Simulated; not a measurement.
Input (RPA@PBE/cc-pVTZ):

Input:
```yaml
crystal:
  periodic: [false, false, false]
  atoms:
    - {symbol: C, position_ang: [-0.10644814, 0.00012443, 0.65826033]}
    - {symbol: C, position_ang: [-0.01250920, 1.23540580, -0.20866068]}
    - {symbol: C, position_ang: [-0.01309094, -1.23546271, -0.20828770]}
    - {symbol: H, position_ang: [0.75140505, 0.00002762, 1.35496915]}
    - {symbol: H, position_ang: [0.06818934, 2.15573248, 0.38660255]}
    - {symbol: H, position_ang: [0.06717427, -2.15564754, 0.38725335]}
    - {symbol: H, position_ang: [0.85621810, 1.26051106, -0.94069973]}
    - {symbol: H, position_ang: [-0.90284048, 1.36033553, -0.84804432]}
    - {symbol: H, position_ang: [-0.90348099, -1.36016621, -0.84763366]}
    - {symbol: H, position_ang: [0.85562439, -1.26119803, -0.94031908]}
basis:
  gaussian:
    orbitals: cc-pVTZ
hamiltonian:
  xc: pbe
total_charge: -1
magnetization: {spin_polarized: false}
correlation: {method: rpa, electrons: outside_noble_gas}
```

Output:

```
Functional definition: PBE
integrals: 0.27 GiB planned
1048 factors; integrals over basis functions are off by at most 1.1e-3 eV
mean field: 0.92 GiB planned
mean field evaluation 1: about -3212.0294 eV, gradient 5.3e1 eV
mean field evaluation 2: about -3212.0171 eV, gradient 5.3e1 eV
mean field evaluation 4: about -3218.0292 eV, gradient 2.5e1 eV
mean field evaluation 8: about -3219.5878 eV, gradient 3.0e-1 eV
mean field evaluation 16: about -3219.5871 eV, gradient 4.7e-5 eV
mean field evaluation 32: about -3185.3177 eV, gradient 4.1e1 eV
mean field -3219.58706950 eV, -118.3176424895 hartree, gradient 1.5e-6 eV, S^2 0.000000; 0 other end points of the search recorded, 0 dependent functions left out
3 core orbitals not correlated
reference -3199.26570966 eV, -117.5708462897 hartree; 10, 10 occupied and 175, 175 virtual orbitals, 1048 factors
Total energy: -3225.14710105 eV, -118.5219698802 hartree
```
